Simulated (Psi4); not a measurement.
# S2O (Disulfur monoxide): SCAN/cc-pV5Z (density fitting, sweep point 4)

What is the vertical electron affinity of S2O (Disulfur monoxide) at SCAN/cc-pV5Z (density fitting, sweep point 4)? 

The results are computed with Psi4 1.11.

### Step 1. Starting point

S2O: 3 atoms, total charge 0, spin state singlet. SMILES: `O=S=S`. The shape is that of a PBE0-D4/def2-TZVP optimisation.

Bond lengths: O1–S2 1.453 Å, S2–S3 1.880 Å. Angles: O1–S2–S3 117.8°.

### Step 2. A single-point energy at SCAN/cc-pV5Z (density fitting, sweep point 4)

os2.inp

```
memory 1600 mb

molecule molecule1 {
  0 1
  O      0.451630     1.204020     0.493170
  S      0.529120    -0.205510     0.148940
  S     -0.980740    -0.998510    -0.642110
  symmetry c1
}

set globals {
  reference            rks
  puream               true
  scf_type             df
  dft_radial_points    99
  dft_spherical_points 590
}

energy("scan/cc-pV5Z")
```

Run with:

```console
$ psi4 -i os2.inp -o os2.out -n 1
```

os2.out:

```text
[...]
  Running in c1 symmetry.
[...]
  Nuclear repulsion =  142.341724241183556
[...]
  Multiplicity = 1
[...]
  Nalpha       = 20
  Nbeta        = 20
[...]
    Number of basis functions: 281
[...]
   @DF-RKS iter   1:  -871.51589073542550    1.49893e-01   2.94043e-03 ADIIS/DIIS
[...]
   @DF-RKS iter  10:  -871.72124270909660   -3.46243e-07   8.45526e-07 DIIS
[...]
    Orbital Energies [Eh]
    ---------------------
    Doubly Occupied:
       1A    -88.662187     2A    -88.545863     3A    -18.992610
       4A     -7.990650     5A     -7.889021     6A     -5.935449
       7A     -5.934016     8A     -5.930032     9A     -5.832673
      10A     -5.832433    11A     -5.826143    12A     -1.059171
      13A     -0.791429    14A     -0.576173    15A     -0.438452
      16A     -0.432536    17A     -0.427114    18A     -0.303219
      19A     -0.287110    20A     -0.265546
[...]
  @DF-RKS Final Energy:  -871.72124270909660
   => Energetics <=
    Nuclear Repulsion Energy =            142.3417242411835559
    One-Electron Energy =               -1486.0675552893135318
    Two-Electron Energy =                 532.0646072918245864
    DFT Exchange-Correlation Energy =     -60.0600189527912462
    Empirical Dispersion Energy =           0.0000000000000000
    VV10 Nonlocal Energy =                  0.0000000000000000
    Total Energy =                       -871.7212427090966003
[...]
 Multipole Moments:
 ------------------------------------------------------------------------------------
     Multipole            Electronic (a.u.)      Nuclear  (a.u.)        Total (a.u.)
 ------------------------------------------------------------------------------------
 L = 1.  Multiply by 2.5417464519 to convert [e a0] to [Debye]
 Dipole X            :          0.1030720           -0.0060304            0.0970416
 Dipole Y            :         -0.5313151           -0.0124971           -0.5438122
 Dipole Z            :          0.0000000            0.0000000            0.0000000
 Magnitude           :                                                    0.5524027
[...]
```

Run time: 1.7 min. Hardware: 1 thread of Intel Xeon at 2.70GHz, shared host; peak memory 1.4 GiB.

### Step 3. The doublet anion

input.in

```
memory 1600 mb

molecule molecule1 {
  -1 2
  O      0.451630     1.204020     0.493170
  S      0.529120    -0.205510     0.148940
  S     -0.980740    -0.998510    -0.642110
  units angstrom
  symmetry c1
}

set basis cc-pV5Z
set reference uks
set puream true
set scf_type df
set dft_radial_points 99
set dft_spherical_points 590
set maxiter 100

E = energy('scan')
```

Run with:

```console
$ psi4 -i input.in -o input.out -n 1
```

input.out:

```text
[...]
  Running in c1 symmetry.
[...]
  Nuclear repulsion =  142.341724241183556
[...]
  Multiplicity = 2
[...]
  Nalpha       = 21
  Nbeta        = 20
[...]
    Number of basis functions: 281
[...]
   @DF-UKS iter   1:  -871.49167131526394    1.74113e-01   3.30583e-03 DIIS/ADIIS
[...]
   @DF-UKS iter  11:  -871.78342515104157   -1.44601e-07   5.71123e-07 DIIS
[...]
   @S^2 Observed:                7.572263180E-01
[...]
    Orbital Energies [Eh]
    ---------------------
    Alpha Occupied:
       1A    -88.375108     2A    -88.277936     3A    -18.726562
       4A     -7.706959     5A     -7.622345     6A     -5.651300
       7A     -5.651204     8A     -5.647272     9A     -5.566659
      10A     -5.564273    11A     -5.561036    12A     -0.803831
      13A     -0.536379    14A     -0.329861    15A     -0.192028
      16A     -0.190162    17A     -0.181011    18A     -0.063183
      19A     -0.043446    20A     -0.026953    21A      0.051524
    Alpha Virtual:
      22A      0.194325    23A      0.213327    24A      0.285480
      25A      0.306807    26A      0.307414    27A      0.320764
[...]
  @DF-UKS Final Energy:  -871.78342515104157
   => Energetics <=
    Nuclear Repulsion Energy =            142.3417242411835559
    One-Electron Energy =               -1496.6659689520433858
    Two-Electron Energy =                 542.9283720153821378
    DFT Exchange-Correlation Energy =     -60.3875524555638847
    Empirical Dispersion Energy =           0.0000000000000000
    VV10 Nonlocal Energy =                  0.0000000000000000
    Total Energy =                       -871.7834251510415697
[...]
 Multipole Moments:
 ------------------------------------------------------------------------------------
     Multipole            Electronic (a.u.)      Nuclear  (a.u.)        Total (a.u.)
 ------------------------------------------------------------------------------------
 L = 1.  Multiply by 2.5417464519 to convert [e a0] to [Debye]
 Dipole X            :          0.3108932           -0.0060304            0.3048628
 Dipole Y            :         -0.2600822           -0.0124971           -0.2725793
 Dipole Z            :          0.0000000            0.0000000            0.0000000
 Magnitude           :                                                    0.4089509
[...]
```

Run time: 2.7 min. Hardware: 1 thread of Intel Xeon at 2.70GHz, shared host; peak memory 1.4 GiB.

### Step 4. Results

At SCAN/cc-pV5Z (density fitting, sweep point 4):

```
                                         quantity          value
                        singlet S2O: total energy  -871.72124 Eh
                       singlet S2O: dipole moment         1.40 D
                         singlet S2O: HOMO energy       -7.23 eV
                         singlet S2O: LUMO energy       -4.81 eV
                       singlet S2O: HOMO–LUMO gap        2.41 eV
                      doublet anion: total energy  -871.78343 Eh
doublet anion: HOMO energy (highest over α and β)        1.40 eV
 doublet anion: LUMO energy (lowest over α and β)        2.79 eV
                              doublet anion: ⟨S²⟩          0.757
vertical electron affinity (to the doublet anion)       1.692 eV
```

**Reading.** At fixed nuclei the extra electron is bound by 1.69 eV (39 kcal/mol). The HOMO (doublet anion) lies at positive energy, 1.40 eV, as semi-local functionals often give for anions; only total energies tell whether the electron is bound.
